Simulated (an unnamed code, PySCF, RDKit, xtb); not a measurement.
**LiBHO−: a search for the lowest isomer**

Task: start from the formula LiBHO− (charge -1), draw up candidate structures, narrow them down in stages, and characterise the one that lies lowest at 298.15 K.

The funnel: GFN2-xTB relaxations, single points with a density functional, relaxations at r2SCAN-D4/def2-SVPD, harmonic vibrations, and a last energy at a higher level. All values are calculated.

4 further runs of the same task are left out: 4 set aside as unsound or not needed.

**1. Candidates**

All bonding patterns within simple valence rules are listed by program: one Lewis structure each, at most two rings and one unusual centre or charged pair. O–O, O–halogen and N–halogen bonds and N–N–N chains are not drawn. That gives 4 candidates.

| label | SMILES | spin |
| --- | --- | --- |
| c012 | [Li][BH][O-] | singlet |
| c120 | [Li-]1[BH][O]1 | singlet |
| c601 | [LiH-][B]=O | singlet |
| c650 | [BH+][Li-][O-] | singlet |

Candidates are built by distance geometry, with a force field where one applies, in up to four conformers (letters a to d). 16 starts with atoms placed at random are added, to find patterns that the rules miss.

**2. Search with GFN2-xTB**

All 20 starts are relaxed the same way. One of them, c963 (atoms placed at random), in full:

start.xyz

```xyz
4
c963
B     -0.629100     0.081130     1.102480
Li    -0.687030    -0.996410    -1.255190
O      1.295830    -0.312880    -0.883910
H      0.459290     0.315540     1.384360
```

Launch:

```
xtb start.xyz --gfn 2 --opt --chrg -1
```

The program printed, cut to the lines that bear on the results:

```text
* xtb version 6.7.1
[...]
          :  # basis functions                  13          :
[...]
          :  # electrons                        12          :
[...]
          :  Hamiltonian                  GFN2-xTB          :
[...]
          :  net charge                         -1          :
          :  unpaired electrons                  0          :
[...]
   *** convergence criteria satisfied after 23 iterations ***
[...]
   *** GEOMETRY OPTIMIZATION CONVERGED AFTER 36 ITERATIONS ***
[...]
   *** convergence criteria satisfied after 3 iterations ***
[...]
         ::                     SUMMARY                     ::
         :::::::::::::::::::::::::::::::::::::::::::::::::::::
         :: total energy              -6.203077161353 Eh    ::
         :: gradient norm              0.000534357333 Eh/a0 ::
         :: HOMO-LUMO gap              2.234679265743 eV    ::
         ::.................................................::
         :: SCC energy                -6.237425258032 Eh    ::
         :: -> isotropic ES            0.212145798048 Eh    ::
         :: -> anisotropic ES          0.002449097251 Eh    ::
         :: -> anisotropic XC         -0.013213693543 Eh    ::
         :: -> dispersion             -0.001727516843 Eh    ::
         :: repulsion energy           0.034348096678 Eh    ::
         :: add. restraining           0.000000000000 Eh    ::
         :: total charge              -1.000000000000 e     ::
         :::::::::::::::::::::::::::::::::::::::::::::::::::::
[...]
         6        2.0000           -0.0212194              -0.5774 (HOMO)
         7                          0.0609036               1.6573 (LUMO)
[...]
     #   Z          covCN         q      C6AA      α(0)
     1   5          2.389     0.239    23.134     8.936
     2   3          1.417    -0.169    54.316    22.293
     3   8          1.375    -0.709    28.312     7.163
     4   1          0.770    -0.362    38.031     9.712
[...]
     #   Z sym  total        # sym  WBO       # sym  WBO       # sym  WBO
 ---------------------------------------------------------------------------
     1   5      3.319 --     3      1.624     2      0.940     4      0.754
     2   3      1.347 --     1      0.940     3      0.313
     3   8      1.957 --     1      1.624     2      0.313
     4   1      0.869 --     1      0.754
 ---------------------------------------------------------------------------
[...]
molecular dipole:
                 x           y           z       tot (Debye)
 q only:       -1.254       0.231       0.098
   full:       -0.081       0.184      -0.918       2.390
molecular quadrupole (traceless):
[...]
          | TOTAL ENERGY               -6.203077161353 Eh   |
          | GRADIENT NORM               0.000534357333 Eh/α |
          | HOMO-LUMO GAP               2.234679265743 eV   |
           -------------------------------------------------
[...]
```

**3. Distinct minima at GFN2-xTB**


| label | start | SMILES after | spin | energy (kcal/mol) |
| --- | --- | --- | --- | --- |
| c434 | random | [LiH][B][O] ‡ | singlet | 0.0 |
| c760 | random | [LiH]1[B][O]1 ‡ | singlet | 3.2 |
| c863 | random | [LiH]1[B][O]1 ‡ | singlet | 3.3 |
| c817 | random | [LiH]1[B][O]1 ‡ | singlet | 3.4 |
| c120a | drawn and random | [Li]1[BH][O]1 ‡ | singlet | 55.9 |
| c814 | random | [Li][B][OH] ‡ | singlet | 157.6 |

‡ marks the bonded skeleton alone, with all bonds drawn single: no Lewis structure was assigned that passes a check against the bond lengths.

**4. Single points on the low minima**

A choice of the minima (the low ones first, few conformers of a pattern, up to a cap) and the lowest that fell apart get a single point at r2SCAN-D4/def2-SVPD on the tight-binding geometry, and one at HF/STO-3G for comparison. The lowest singlets are also tried as triplets at the same geometry (label ending in t). Within 25 kcal/mol but not screened, among others: c817. The first, c434:

input.yaml

```yaml
basis:
  gaussian: {orbitals: def2-SVPD}
crystal:
  periodic: [false, false, false]
  atoms:
    - {symbol: B, position_ang: [0.046528, 1.355268, -0.516974]}
    - {symbol: Li, position_ang: [1.713146, 0.019280, -0.644272]}
    - {symbol: O, position_ang: [-0.752497, 2.263484, -0.368511]}
    - {symbol: H, position_ang: [1.867593, -1.487753, -1.105564]}
hamiltonian: {xc: {name: r2SCAN}, dispersion: d4}
magnetization: {spin_polarized: false}
total_charge: -1
scf: {lower_state_search: "off"}
```

Launch:

```
dft run input.yaml --threads 1 --pin off --max-ram 2610MiB --events-out events.jsonl --progress --plain --runs-dir runs
```

The program printed:

```text
Warning: RAYON_NUM_THREADS=1 ignored (pool sized by the plan → 1); use --threads N
Functional definition: r2SCAN
  name "r2SCAN"
  parameter k0 = 0.174
  parameter k1 = 0.065
  parameter a1 = 4.9479
  exchange = r2scan_x(k0 = k0, k1 = k1, a1 = a1)
  correlation = r2scan_c
these checks for a lower state are left out or cut short: stability, starts, cluster_reference, orbital_swaps, neighbouring_geometries, increment
557 factors; their error is unknown
mean field evaluation 1: about -2938.8489 eV, gradient 3.2e1 eV
mean field evaluation 2: about -2932.1357 eV, gradient 6.6e1 eV
mean field evaluation 4: about -2941.7781 eV, gradient 1.2e0 eV
mean field evaluation 8: about -2941.7615 eV, gradient 1.6e-2 eV
mean field -2941.76150668 eV, -108.1077413730 hartree, gradient 6.5e-6 eV, S^2 0.000000; 0 other end points of the search recorded, 0 dependent functions left out
reference -2941.76152441 eV, -108.1077420246 hartree; 9, 9 occupied and 54, 54 virtual orbitals, 557 factors
Total energy: -2941.77548675 eV, -108.1082551309 hartree
Checks for a lower state left out: stability, starts, cluster_reference, orbital_swaps, neighbouring_geometries, increment
```

It took 1.2 s on 1 thread of Arm Neoverse V1, shared host.

Relative energies in kcal/mol, each column from its lowest structure that stays in one piece:

| label | SMILES | spin | GFN2-xTB | HF/STO-3G | r2SCAN-D4/def2-SVPD |
| --- | --- | --- | --- | --- | --- |
| c434 | [LiH][B][O] ‡ | singlet | 0.0 | 0.0 | 0.0 |
| c760 | [LiH]1[B][O]1 ‡ | singlet | 3.2 | 9.7 | 5.7 |
| c863 | [LiH]1[B][O]1 ‡ | singlet | 3.3 | 12.1 | 7.2 |
| c120a | [Li]1[BH][O]1 ‡ | singlet | 55.9 | 58.4 | 23.5 |
| c434t | [LiH][B][O] ‡ | triplet | – | – | 69.6 |
| c760t | [LiH]1[B][O]1 ‡ | triplet | – | – | 78.2 |

‡ marks the bonded skeleton alone, with all bonds drawn single: no Lewis structure was assigned that passes a check against the bond lengths.

Measured from c434, GFN2-xTB misplaces c120a by 32 kcal/mol against r2SCAN-D4/def2-SVPD, so minima dropped on its energies alone could hide the lowest isomer.

**5. Refinement at r2SCAN-D4/def2-SVPD**

3 candidates are relaxed at r2SCAN-D4/def2-SVPD (chosen among the lowest in one piece). The first, c434:

input.yaml, as its differences from that of step 4:

```diff
@@ -1,3 +1 @@
-basis:
-  gaussian: {orbitals: def2-SVPD}
 crystal:
@@ -9,5 +7,7 @@
     - {symbol: H, position_ang: [1.867593, -1.487753, -1.105564]}
+basis:
+  gaussian: {orbitals: def2-SVPD}
+total_charge: -1
 hamiltonian: {xc: {name: r2SCAN}, dispersion: d4}
-magnetization: {spin_polarized: false}
-total_charge: -1
 scf: {lower_state_search: "off"}
+relax: {f_tol: 0.003}
```

Launch:

```
dft run input.yaml --threads 1 --pin off --max-ram 2610MiB --events-out events.jsonl --progress --plain --runs-dir runs
```

The program printed, cut to the lines that bear on the results:

```text
Warning: RAYON_NUM_THREADS=1 ignored (pool sized by the plan → 1); use --threads N
[...]
Functional definition: r2SCAN
  name "r2SCAN"
[...]
557 factors; their error is unknown
[...]
mean field -2941.76150667 eV, -108.1077413724 hartree, gradient 8.2e-6 eV, S^2 0.000000; 0 other end points of the search recorded, 0 dependent functions left out
[...]
reference -2941.76152440 eV, -108.1077420241 hartree; 9, 9 occupied and 54, 54 virtual orbitals, 557 factors
relax step   1: F+E_penalty+E_count = -2941.77546900 eV  Δ(F+E_penalty+E_count) = +0.000e0 eV  max|allowed force component| = 8.535e-1 eV/Å  Δτ_max = 0.0000 Å  (13 SCF iters, accepted)
[...]
relax step   6: F+E_penalty+E_count = -2942.15516251 eV  Δ(F+E_penalty+E_count) = -9.015e-3 eV  max|allowed force component| = 9.217e-3 eV/Å  Δτ_max = 0.0317 Å  (19 SCF iters, accepted)
[...]
relax step   7: F+E_penalty+E_count = -2942.15519594 eV  Δ(F+E_penalty+E_count) = -3.343e-5 eV  max|allowed force component| = 1.860e-3 eV/Å  Δτ_max = 0.0048 Å  (20 SCF iters, accepted)
Total energy: -2942.15521392 eV, -108.1222098472 hartree
Atom 0 at    -0.038008     1.539461    -0.473333 Å, force     0.001113    -0.000941    -0.000068 eV/Å
Atom 1 at     1.330586    -0.271963    -0.811106 Å, force    -0.001288     0.000931     0.001438 eV/Å
Atom 2 at    -0.771525     2.510452    -0.290672 Å, force     0.001281    -0.001850    -0.000840 eV/Å
Atom 3 at     2.353717    -1.627671    -1.060211 Å, force    -0.001106     0.001860    -0.000529 eV/Å
Dipole moment:    -0.842317     1.115863     0.205978 e Å
Checks for a lower state left out: stability, starts, cluster_reference, orbital_swaps, neighbouring_geometries, increment
```

Run time: 11 s. Hardware: 1 thread of Arm Neoverse V1, shared host.

Energy change by step (eV): 0.0000, -0.2399, -0.3459, -0.3586, -0.3707, -0.3797, -0.3797.

After the run. Bond lengths: B1–Li2 2.295 Å, B1–O3 1.231 Å, Li2–H4 1.717 Å. Angles: Li2–B1–O3 179.9°, B1–Li2–H4 179.9°.

**6. Ranking at r2SCAN-D4/def2-SVPD**

| label | spin | r2SCAN-D4/def2-SVPD (kcal/mol) | r2SCAN-D4/def2-SVPD, relaxed (kcal/mol) | time | note |
| --- | --- | --- | --- | --- | --- |
| c760 | singlet | 5.7 | 0.0 | 30 s | rearranged to [LiH][O][B] ‡ |
| c863 | singlet | 7.2 | 0.0 | 28 s | same minimum as c760 |
| c434 | singlet | 0.0 | 2.7 | 11 s |  |

‡ marks the bonded skeleton alone, with all bonds drawn single: no Lewis structure was assigned that passes a check against the bond lengths.

c760: Bond lengths: B1–O3 1.248 Å, Li2–O3 1.809 Å, Li2–H4 1.714 Å. Angles: B1–O3–Li2 180.0°, O3–Li2–H4 180.0°.

c863: Bond lengths: B1–O3 1.248 Å, Li2–O3 1.809 Å, Li2–H4 1.714 Å. Angles: B1–O3–Li2 180.0°, O3–Li2–H4 180.0°.

c434: Bond lengths: B1–Li2 2.295 Å, B1–O3 1.231 Å, Li2–H4 1.717 Å. Angles: Li2–B1–O3 179.9°, B1–Li2–H4 179.9°.

**7. Vibrations and thermal terms**

The lowest few in one piece go on as finalists. Harmonic vibrations at r2SCAN-D4/def2-SVPD test each finalist and give the zero-point energy and the thermal terms. The first, c760:

input.yaml

```yaml
crystal:
  periodic: [false, false, false]
  atoms:
    - {symbol: B, position_ang: [0.000000, 0.000000, -2.268982]}
    - {symbol: Li, position_ang: [0.000000, 0.000000, 0.788123]}
    - {symbol: O, position_ang: [0.000000, 0.000000, -1.020816]}
    - {symbol: H, position_ang: [0.000000, 0.000000, 2.501675]}
basis:
  gaussian: {orbitals: def2-SVPD}
total_charge: -1
hamiltonian: {xc: r2scan, dispersion: d4}
scf: {lower_state_search: "off"}
phonons: {}
```

Launch:

```
dft run input.yaml --threads 1 --pin off --max-ram 2610MiB --events-out events.jsonl --progress --plain --runs-dir runs
```

The program printed, cut to the lines that bear on the results:

```text
Warning: RAYON_NUM_THREADS=1 ignored (pool sized by the plan → 1); use --threads N
Functional definition: r2SCAN
  name "r2SCAN"
[...]
557 factors; their error is unknown
[...]
mean field -2942.25842140 eV, -108.1260026520 hartree, gradient 7.1e-6 eV, S^2 0.000000; 0 other end points of the search recorded, 0 dependent functions left out
[...]
reference -2942.25843666 eV, -108.1260032128 hartree; 9, 9 occupied and 54, 54 virtual orbitals, 557 factors
[...]
557 factors; their error is unknown
mean field -2942.25842109 eV, -108.1260026406 hartree, gradient 2.3e-6 eV, S^2 0.000000; 0 other end points of the search recorded, 0 dependent functions left out
[...]
reference -2942.25843635 eV, -108.1260032014 hartree; 9, 9 occupied and 54, 54 virtual orbitals, 557 factors
[...]
557 factors; their error is unknown
[...]
557 factors; their error is unknown
mean field -2942.25840019 eV, -108.1260018725 hartree, gradient 1.0e-6 eV, S^2 0.000000; 0 other end points of the search recorded, 0 dependent functions left out
[...]
reference -2942.25841545 eV, -108.1260024335 hartree; 9, 9 occupied and 54, 54 virtual orbitals, 557 factors
Total energy: -2942.27310047 eV, -108.1265420981 hartree
Atom 0 at     0.000000     0.000000    -2.268982 Å, force     0.000000     0.000000     0.000365 eV/Å
Atom 1 at     0.000000     0.000000     0.788123 Å, force     0.000000     0.000000     0.000373 eV/Å
Atom 2 at     0.000000     0.000000    -1.020816 Å, force    -0.000000    -0.000000    -0.000441 eV/Å
Atom 3 at     0.000000     0.000000     2.501675 Å, force     0.000000     0.000000    -0.000296 eV/Å
Dipole moment:     0.000000    -0.000000    -0.669224 e Å
Vibrations: 87.32 87.32 323.88 323.88 520.98 1132.52 1709.46 cm⁻¹, zero-point energy 0.259460 eV
Checks for a lower state left out: stability, starts, cluster_reference, orbital_swaps, neighbouring_geometries, increment
```

Wall time 31 s (1 thread of Arm Neoverse V1, shared host).

**8. Thermal terms of the finalists**

At 298.15 K and 1 atm, ideal gas, rigid rotor and harmonic oscillator:

| label | SMILES | spin | point group | lowest mode (cm⁻¹) | zero-point (kcal/mol) | G − E (kcal/mol) |
| --- | --- | --- | --- | --- | --- | --- |
| c760 | [LiH][O][B] ‡ | singlet | C∞v | 87 | 6.0 | -8.9 |
| c434 | [LiH][B][O] ‡ | singlet | C∞v | 175 | 6.2 | -8.3 |

‡ marks the bonded skeleton alone, with all bonds drawn single: no Lewis structure was assigned that passes a check against the bond lengths.

**9. The final energy**

Single points at CCSD(T)/def2-TZVPPD on the refined geometries decide the order.

c760, CCSD(T)/def2-TZVPPD:

input.yaml, as its differences from that of step 7:

```diff
@@ -8,6 +8,10 @@
 basis:
-  gaussian: {orbitals: def2-SVPD}
+  gaussian:
+    orbitals: def2-TZVPPD.json
+correlation:
+  method: ccsd_t
+  frozen_orbitals: {H: 0, B: 1, Li: 0, O: 1}
 total_charge: -1
-hamiltonian: {xc: r2scan, dispersion: d4}
-scf: {lower_state_search: "off"}
-phonons: {}
+magnetization:
+  spin_polarized: false
+  initial_magnetization: 0
```

The basis set def2-TZVPPD is read from a file made from the Basis Set Exchange's data (not shown).

Launch:

```
dft run input.yaml --threads 1 --pin off --max-ram 2610MiB --events-out events.jsonl --progress --plain --runs-dir runs
```

The program printed, cut to the lines that bear on the results:

```text
Warning: RAYON_NUM_THREADS=1 ignored (pool sized by the plan → 1); use --threads N
Functional definition: HF
  name "HF"
[...]
742 factors; integrals over basis functions are off by at most 1.9e-3 eV
[...]
mean field -2930.19091186 eV, -107.6825298561 hartree, gradient 1.6e-6 eV, S^2 0.000000; 0 other end points of the search recorded, 0 dependent functions left out
2 core orbitals not correlated: weight in the atoms' cores, before any rotation towards them, 1.000 or more for the frozen orbitals, at most 0.000 for the correlated occupied ones
reference -2930.19091186 eV, -107.6825298561 hartree; 7, 7 occupied and 107, 107 virtual orbitals, 742 factors
second order -10.47610404 eV of doubles, -0.00000000 eV of singles
cycle   1  -10.54336321 eV  change   -6.7e-2 eV  update   9.7e-2
[...]
cycle  10  -10.98198110 eV  change    2.5e-6 eV  update   6.4e-6
perturbative correction -0.41578847 eV, -0.0152799446 hartree
Total energy: -2941.58868144 eV, -108.1013901623 hartree
```

It took 5.4 s on 1 thread of Arm Neoverse V1, shared host; peak memory 0.4 GiB.

**10. c434 at CCSD(T)/def2-TZVPPD**

input.yaml

```yaml
crystal:
  periodic: [false, false, false]
  atoms:
    - symbol: B
      position_ang: [0.000000, 0.000000, -1.269169]
    - symbol: Li
      position_ang: [0.000000, 0.000000, 1.026130]
    - symbol: O
      position_ang: [0.000000, 0.000000, -2.499710]
    - symbol: H
      position_ang: [0.000000, 0.000000, 2.742750]
basis:
  gaussian: {orbitals: def2-TZVPPD.json}
total_charge: -1
correlation: {method: ccsd_t, frozen_orbitals: {H: 0, B: 1, Li: 0, O: 1}}
```

The basis set def2-TZVPPD is read from a file made from the Basis Set Exchange's data (not shown).

Launch:

```
dft run input.yaml --threads 1 --pin off --max-ram 2610MiB --events-out events.jsonl --progress --plain --runs-dir runs
```

The program printed, cut to the lines that bear on the results:

```text
Warning: RAYON_NUM_THREADS=1 ignored (pool sized by the plan → 1); use --threads N
Functional definition: HF
  name "HF"
[...]
740 factors; integrals over basis functions are off by at most 1.9e-3 eV
[...]
mean field -2929.92820624 eV, -107.6728756027 hartree, gradient 1.3e-6 eV, S^2 0.000000; 0 other end points of the search recorded, 0 dependent functions left out
2 core orbitals not correlated: weight in the atoms' cores, before any rotation towards them, 1.000 or more for the frozen orbitals, at most 0.000 for the correlated occupied ones
reference -2929.92820624 eV, -107.6728756027 hartree; 7, 7 occupied and 107, 107 virtual orbitals, 740 factors
second order -10.65104708 eV of doubles, -0.00000000 eV of singles
cycle   1  -10.61936958 eV  change    3.2e-2 eV  update   1.0e-1
[...]
cycle  10  -11.08252474 eV  change   -2.6e-6 eV  update   7.1e-6
perturbative correction -0.44224128 eV, -0.0162520672 hartree
Total energy: -2941.45297225 eV, -108.0964029419 hartree
```

It took 4.8 s on 1 thread of Arm Neoverse V1, shared host; peak memory 0.4 GiB.

**11. Putting it together**

Energies in kcal/mol from c760; G adds the thermal terms to the CCSD(T)/def2-TZVPPD energy.

| label | SMILES | spin | r2SCAN-D4/def2-SVPD, relaxed | HF/def2-TZVPPD | MP2/def2-TZVPPD | CCSD(T)/def2-TZVPPD | G | share at equilibrium | T1 |
| --- | --- | --- | --- | --- | --- | --- | --- | --- | --- |
| c760 | [LiH][O][B] ‡ | singlet | 0.0 | 0.0 | 0.0 | 0.0 | 0.0 | 99.8 % | 0.016 |
| c434 | [LiH][B][O] ‡ | singlet | 2.7 | 6.1 | 2.0 | 3.1 | 3.7 | 0.2 % | 0.017 |

‡ marks the bonded skeleton alone, with all bonds drawn single: no Lewis structure was assigned that passes a check against the bond lengths.

Lowest found: c760, `[LiH][O][B]` ‡, a singlet of point group C∞v. Bond lengths: B1–O3 1.248 Å, Li2–O3 1.809 Å, Li2–H4 1.714 Å. Angles: B1–O3–Li2 180.0°, O3–Li2–H4 180.0°.

```xyz
4

B     0.0000    0.0000   -2.2690
Li    0.0000    0.0000    0.7881
O     0.0000    0.0000   -1.0208
H     0.0000    0.0000    2.5017
```

‡ marks the bonded skeleton alone, with all bonds drawn single: no Lewis structure was assigned that passes a check against the bond lengths.

**12. Density, orbitals and dipole (PBE0/def2-TZVPD)**

input.yaml

```yaml
crystal:
  periodic: [false, false, false]
  atoms:
    - {symbol: B, position_ang: [0.000000, 0.000000, -2.268982]}
    - {symbol: Li, position_ang: [0.000000, 0.000000, 0.788123]}
    - {symbol: O, position_ang: [0.000000, 0.000000, -1.020816]}
    - {symbol: H, position_ang: [0.000000, 0.000000, 2.501675]}
basis:
  gaussian: {orbitals: def2-TZVPD}
total_charge: -1
hamiltonian: {xc: {name: PBE0}}
output: {forces: true, orbitals: {seedname: orbitals}}
```

Launch:

```
dft run input.yaml --threads 1 --pin off --max-ram 2610MiB --events-out events.jsonl --progress --plain --runs-dir runs
```

The program printed, cut to the lines that bear on the results:

```text
Warning: RAYON_NUM_THREADS=1 ignored (pool sized by the plan → 1); use --threads N
Functional definition: PBE0
  name "PBE0"
[...]
565 factors; their error is unknown
[...]
mean field -2943.36035197 eV, -108.1664978537 hartree, gradient 4.6e-6 eV, S^2 0.000000; 0 other end points of the search recorded, 0 dependent functions left out
[...]
reference -2943.36038608 eV, -108.1664991073 hartree; 9, 9 occupied and 94, 94 virtual orbitals, 565 factors
Total energy: -2943.36038608 eV, -108.1664991073 hartree
Atom 0 at     0.000000     0.000000    -2.268982 Å, force    -0.000000    -0.000000     0.424653 eV/Å
Atom 1 at     0.000000     0.000000     0.788123 Å, force     0.000000    -0.000000    -0.101208 eV/Å
Atom 2 at     0.000000     0.000000    -1.020816 Å, force     0.000000     0.000000    -0.279152 eV/Å
Atom 3 at     0.000000     0.000000     2.501675 Å, force    -0.000000     0.000000    -0.044293 eV/Å
Dipole moment:     0.000000     0.000000    -0.674839 e Å
```

It took 1.8 s on 1 thread of Arm Neoverse V1, shared host.

(Part 1 of 2 ends here.)
